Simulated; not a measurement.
A made-up structure of C$_{3}$H$_{3}$Cl, closed shell:

| atom | x (Å) | y (Å) | z (Å) |
| --- | --- | --- | --- |
| C1 | -1.5605 | 0.3821 | -0.6691 |
| C2 | -0.4661 | 0.1666 | -0.2293 |
| C3 | 0.8571 | -0.0761 | 0.2924 |
| Cl4 | -2.2023 | 0.2153 | 0.9720 |
| H5 | -2.5336 | 0.5696 | -1.0578 |
| H6 | 1.5905 | -0.1309 | -0.5123 |
| H7 | 1.1539 | 0.7103 | 0.9865 |

It is relaxed with PBE-D4/def2-SVP and then PBE0-D4/def2-TZVP. Atoms count as bonded within 1.22 times the sum of their covalent radii (H–H: 0.88 Å). The end point is not checked to be a true minimum.

(1) Does its bonding change? (A judgement: the text doesn't fix the answer.)

Answers

(1) By the calculation: Yes. Formed: none; broken: C2–Cl4.

Where it ends: The first stage lowers the energy by 4.06 eV in 11 steps. It ends as C₃H₃Cl (C=C=CCl):
C1  (-1.671, 0.343, -0.251)
C2  (-0.385, 0.293, -0.083)
C3  (0.903, 0.252, 0.070)
Cl4  (-2.793, -0.318, 0.887)
H5  (-2.137, 0.801, -1.114)
H6  (1.489, -0.580, -0.309)
H7  (1.435, 1.047, 0.584)
(Å)

For scale, one of the runs: PBE0-D4/def2-TZVP relaxation, 148 basis functions, launched by `dft run in.yaml --threads 2 --pin off --events-out ev --progress --plain --max-ram 4352MiB`. Hardware: 2 CPU threads of an Arm Neoverse V1, shared host. Wall time about 28 s.
